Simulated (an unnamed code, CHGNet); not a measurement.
For 1T (CdI2-type) ZrTe2, the machine-learned potential CHGNet 0.3.0 (trained on PBE and PBE+U data) gives:

| Quantity | Result |
|---|---|
| lattice parameter a | 3.980 Å |
| lattice parameter c | 8.208 Å |

**Question.** What does PBE0 (PAW; the unnamed code) give for the same quantities?

**Answer.** 
- lattice constant a: 4.009 Å (rises by 0.7 %)
- lattice parameter c: 7.026 Å (decreases by 14 %)

Changes are worked out from the printed values.

Unless a cell is named, each level is at its own relaxed cell (CHGNet 0.3.0 37.53, PBE0 32.60 Å³/atom).

Caveats: the cell comes from a level without a dispersion term, which matters for the spacing of layers, chains or molecules (PBE0); the cell has another shape than the first-principles one, perhaps another minimum in the same group (CHGNet 0.3.0); the relaxation could not lower the start's symmetry, so the cell can be a saddle point above a distorted one (CHGNet 0.3.0, PBE0). The unnamed code's density-functional and Hartree–Fock values are scalar-relativistic unless marked +SOC, with PAW data made under PBE.
